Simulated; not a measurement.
The volume per atom in a series of structures.

Cell A: ScOF (Pbcm), 12 atoms in the cell; this is a structure built by hand that this text hasn't matched to a measured one, k-point mesh 8×8×6 on the run's own vectors.
```yaml
crystal:
  lattice:
    - [0.00000, 5.02449, 0.00000]
    - [0.00000, 0.00000, 5.34421]
    - [5.25488, 0.00000, 0.00000]
  atoms:
    - { symbol: Sc, position: [0.31271, 0.20201, 0.01897] }
    - { symbol: Sc, position: [0.68729, 0.70201, 0.98103] }
    - { symbol: Sc, position: [0.68729, 0.20201, 0.51897] }
    - { symbol: Sc, position: [0.31271, 0.70201, 0.48103] }
    - { symbol: F, position: [0.06022, 0.20199, 0.35360] }
    - { symbol: F, position: [0.93978, 0.70199, 0.64640] }
    - { symbol: F, position: [0.93978, 0.20199, 0.85360] }
    - { symbol: F, position: [0.06022, 0.70199, 0.14640] }
    - { symbol: O, position: [0.53346, 0.95201, 0.25000] }
    - { symbol: O, position: [0.46654, 0.45201, 0.75000] }
    - { symbol: O, position: [0.46654, 0.95201, 0.75000] }
    - { symbol: O, position: [0.53346, 0.45201, 0.25000] }
```

Cell B: ScOF (Pca2₁), 12 atoms in the cell; this is a structure built by hand that this text hasn't matched to a measured one, k-point mesh 8×8×6 on the run's own vectors.
```yaml
crystal:
  lattice:
    - [0.00000, 4.93080, 0.00000]
    - [0.00000, 0.00000, 5.31653]
    - [5.83153, 0.00000, 0.00000]
  atoms:
    - { symbol: Sc, position: [0.21065, 0.28501, 0.08254] }
    - { symbol: Sc, position: [0.78935, 0.78501, 0.91746] }
    - { symbol: Sc, position: [0.78935, 0.28501, 0.58254] }
    - { symbol: Sc, position: [0.21065, 0.78501, 0.41746] }
    - { symbol: O, position: [0.02952, 0.11561, 0.35659] }
    - { symbol: O, position: [0.97048, 0.61561, 0.64341] }
    - { symbol: O, position: [0.97048, 0.11561, 0.85659] }
    - { symbol: O, position: [0.02952, 0.61561, 0.14341] }
    - { symbol: F, position: [0.47985, 0.95538, 0.12965] }
    - { symbol: F, position: [0.52015, 0.45538, 0.87035] }
    - { symbol: F, position: [0.52015, 0.95538, 0.62965] }
    - { symbol: F, position: [0.47985, 0.45538, 0.37035] }
```

Plane-wave PAW calculations with the program, its PAW set soft_1. Each column's cells are at rest at that level. No structure search was made; lower ones may exist. The meshes named are those of the closing points.

Values (Å³):

| cell | PBE | r2SCAN (own geometry) |
|---|---|---|
| A | 11.76 | 11.42 |
| B | 12.74 | 12.41 |

With PBE the value of B exceeds that of A by 0.98 Å³. With r2SCAN (own geometry) the value of B exceeds that of A by 0.99 Å³.
